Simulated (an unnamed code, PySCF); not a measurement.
Molecule: CH3Cl5Si2, charge 0, multiplicity 1. 
Coordinates optimised at B3LYP-D3(BJ)/def2-TZVP (unnamed code):
```
C
H 1 1.0932
H 1 1.0948 2 107.20
Si 1 1.8516 2 108.04 3 -115.77
Si 1 1.8625 2 109.03 3 115.25
H 5 1.4673 1 112.45 2 -169.60
Cl 4 2.0411 1 111.01 2 -43.21
Cl 4 2.0482 1 109.93 2 76.73
Cl 4 2.0490 1 110.20 2 -164.01
Cl 5 2.0507 6 108.53 1 122.59
Cl 5 2.0574 6 107.90 1 -119.29
```
Charge 0, spin multiplicity 1.


Quantity: enthalpy of formation at 298 K (from the atomisation energy, B3LYP-D3(BJ)/def2-TZVP harmonic zero-point and thermal terms from PySCF, and the atoms' enthalpies of formation in the G2/97 table, which holds older values for B and Si; no spin-orbit terms, and no core term in the frozen-core levels), in kcal/mol. Valence correlation only, unless marked. UHF or UKS for open shells. No spin-orbit coupling. Non-relativistic. The coupled-cluster limit lacks core correlation, which all-electron functionals hold. CBS marks a two-point X^-3 extrapolation of the correlation energy; Hartree-Fock from the larger set. The bracket is a focal-point correction in the basis named.

```json
[
 {"level": "PBE/def2-TZVPD", "program": "unnamed code", "enthalpy of formation at 298 K (kcal/mol)": "-215.8", "minus last row": "7.8"},
 {"level": "r2SCAN-D3(BJ)/def2-TZVPD", "program": "unnamed code + dftd3", "enthalpy of formation at 298 K (kcal/mol)": "-226.6", "minus last row": "-3.0"},
 {"level": "PBE0-D4/def2-TZVP", "program": "unnamed code + dftd4", "enthalpy of formation at 298 K (kcal/mol)": "-221.8", "minus last row": "1.8"},
 {"level": "PBE0/def2-TZVP", "program": "unnamed code", "enthalpy of formation at 298 K (kcal/mol)": "-210.1", "minus last row": "13.5"},
 {"level": "PBE0/def2-QZVPP", "program": "unnamed code", "enthalpy of formation at 298 K (kcal/mol)": "-210.5", "minus last row": "13.1"},
 {"level": "BHLYP/def2-TZVPD", "program": "unnamed code", "enthalpy of formation at 298 K (kcal/mol)": "-169.4", "minus last row": "54.2"},
 {"level": "r2SCAN0-D4/def2-TZVPD", "program": "unnamed code + dftd4", "enthalpy of formation at 298 K (kcal/mol)": "-214.3", "minus last row": "9.3"},
 {"level": "CAM-B3LYP-D4/def2-TZVPD", "program": "unnamed code + dftd4", "enthalpy of formation at 298 K (kcal/mol)": "-205.3", "minus last row": "18.3"},
 {"level": "LC-wPBE/def2-TZVPD", "program": "unnamed code", "enthalpy of formation at 298 K (kcal/mol)": "-204.6", "minus last row": "19.0"},
 {"level": "B2GP-PLYP-D3(BJ)/def2-TZVPD", "program": "unnamed code + dftd3", "enthalpy of formation at 298 K (kcal/mol)": "-209.6", "minus last row": "14.0"},
 {"level": "B2PLYP-D3(BJ)/def2-TZVPD", "program": "unnamed code + dftd3", "enthalpy of formation at 298 K (kcal/mol)": "-205.2", "minus last row": "18.4"},
 {"level": "MP2/aug-cc-pV(D+d)Z", "program": "unnamed code", "enthalpy of formation at 298 K (kcal/mol)": "-175.2", "minus last row": "48.4"},
 {"level": "RI-MP2/aug-cc-pV(T+d)Z", "program": "unnamed code", "enthalpy of formation at 298 K (kcal/mol)": "-226.2", "minus last row": "-2.6"},
 {"level": "RI-MP2/aug-cc-pV(Q+d)Z", "program": "unnamed code", "enthalpy of formation at 298 K (kcal/mol)": "-243.3", "minus last row": "-19.7"},
 {"level": "SCS-MP2/cc-pV(T+d)Z", "program": "unnamed code", "enthalpy of formation at 298 K (kcal/mol)": "-197.9", "minus last row": "25.7"},
 {"level": "SCS-MP2/cc-pV(Q+d)Z", "program": "unnamed code", "enthalpy of formation at 298 K (kcal/mol)": "-220.9", "minus last row": "2.7"},
 {"level": "CCSD/STO-3G", "program": "unnamed code", "enthalpy of formation at 298 K (kcal/mol)": "-213.6", "minus last row": "10.0"},
 {"level": "CCSD(T)/cc-pV(Q+d)Z", "program": "unnamed code", "enthalpy of formation at 298 K (kcal/mol)": "-207.7", "minus last row": "15.9"},
 {"level": "CCSD(T) with core electrons (1s frozen past Ne)/cc-pwCVTZ", "program": "unnamed code", "enthalpy of formation at 298 K (kcal/mol)": "-188.3", "minus last row": "35.3"},
 {"level": "RI-MP2/CBS(cc-pV(T+d)Z,cc-pV(Q+d)Z)+[CCSD(T)-MP2]/cc-pV(T+d)Z", "program": "unnamed code", "enthalpy of formation at 298 K (kcal/mol)": "-220.3", "minus last row": "3.3"},
 {"level": "CCSD(T)/CBS(cc-pV(T+d)Z,cc-pV(Q+d)Z)", "program": "unnamed code", "enthalpy of formation at 298 K (kcal/mol)": "-223.6", "minus last row": "0.0"}
]
```
